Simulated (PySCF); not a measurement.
Species: C₃HFO₂.
Bonds: O1–C2 (double), C2–C3, C3–O4, C3–C5 (double), C5–F6, C2–C5. Hydrogens: H7 on O4.

Theory: PySCF 2.14.0, density-fitted response routines, TDDFT PBE0/def2-SVPD, vertical, gas phase, core orbitals frozen in the response. One conformer (not necessarily the lowest) at the PBE0-D3(BJ)/def2-SVP geometry, without solvent, vibrations or thermal averaging. Torsions of this conformer, `[O:1]=[c:2]1[c:3]([OH:4])[c:5]1[F:6]`: H–O4–C3–C2 0°.

```json
{"state": "S1", "E (eV)": "5.83", "λ (nm)": "212.8", "ν̃ (cm⁻¹)": "47000", "f": "0.0044", "symmetry": "A′", "main configurations (H = HOMO, L = LUMO)": "H→L (97%)"}
{"state": "S2", "E (eV)": "6.11", "λ (nm)": "203.0", "ν̃ (cm⁻¹)": "49260", "f": "0.0011", "symmetry": "–", "main configurations (H = HOMO, L = LUMO)": "H→L+1 (79%), H-1→L (18%)"}
{"state": "S3", "E (eV)": "6.26", "λ (nm)": "198.1", "ν̃ (cm⁻¹)": "50470", "f": "0.0002", "symmetry": "–", "main configurations (H = HOMO, L = LUMO)": "H→L+3 (80%), H-1→L (18%)"}
{"state": "S4", "E (eV)": "6.31", "λ (nm)": "196.5", "ν̃ (cm⁻¹)": "50880", "f": "0.0029", "symmetry": "A″", "main configurations (H = HOMO, L = LUMO)": "H-1→L (62%), H→L+1 (18%), H→L+3 (18%)"}
{"state": "S5", "E (eV)": "7.10", "λ (nm)": "174.7", "ν̃ (cm⁻¹)": "57230", "f": "0.014", "symmetry": "A′", "main configurations (H = HOMO, L = LUMO)": "H→L+2 (76%), H-1→L+1 (19%)"}
{"state": "S6", "E (eV)": "7.42", "λ (nm)": "167.1", "ν̃ (cm⁻¹)": "59850", "f": "0.094", "symmetry": "A′", "main configurations (H = HOMO, L = LUMO)": "H-1→L+1 (68%), H→L+2 (20%)"}
{"state": "S7", "E (eV)": "7.60", "λ (nm)": "163.1", "ν̃ (cm⁻¹)": "61310", "f": "0.012", "symmetry": "A″", "main configurations (H = HOMO, L = LUMO)": "H-1→L+2 (98%)"}
{"state": "S8", "E (eV)": "8.19", "λ (nm)": "151.5", "ν̃ (cm⁻¹)": "66020", "f": "0.196", "symmetry": "A′", "main configurations (H = HOMO, L = LUMO)": "H-1→L+3 (84%)"}
{"state": "S9", "E (eV)": "8.38", "λ (nm)": "148.0", "ν̃ (cm⁻¹)": "67560", "f": "0.060", "symmetry": "A′", "main configurations (H = HOMO, L = LUMO)": "H→L+4 (93%)"}
{"state": "S10", "E (eV)": "8.80", "λ (nm)": "140.9", "ν̃ (cm⁻¹)": "70960", "f": "0.0001", "symmetry": "–", "main configurations (H = HOMO, L = LUMO)": "H→L+5 (96%)"}
```

Triplets (Tamm–Dancoff): T1 5.33 eV, H-1→L+1 (88%); T2 5.50 eV, H→L+1 (94%); T3 5.66 eV, H→L (89%); T4 5.83 eV, H→L+3 (98%).

The lowest singlet lies at 5.83 eV (213 nm, ultraviolet) and is very weak; its leading configuration is HOMO→LUMO (97%). The most intense listed level is S8 at 8.19 eV (151 nm, f = 0.196), 2.36 eV above S1. Löwdin shares by element: HOMO oxygen 55% or more, carbon 35%; LUMO carbon 38% or more, oxygen 27% or more, hydrogen 16% (atoms not listed hold the other 18%). The listed states span 2.97 eV, and the widest gap between neighbours is 0.79 eV (S4 to S5). Orbital energies (eV): HOMO-3 -11.60, HOMO-2 -11.04, HOMO-1 -8.25, HOMO -7.70, LUMO -0.64, LUMO+1 -0.02, LUMO+2 0.59. Weighted by f, the mean energy of these states is 7.92 eV. All these states lie below the vertical ionisation energy of 10.09 eV (ΔSCF). Symmetry labels in Cs follow from the direction of the transition dipole and are given only for states with f of 0.002 or more. The window holds the lowest 10 singlets.

Timing: the TDDFT PBE0/def2-SVPD run behind this (7 atoms in its input) took 26 s on one thread (processor not recorded).
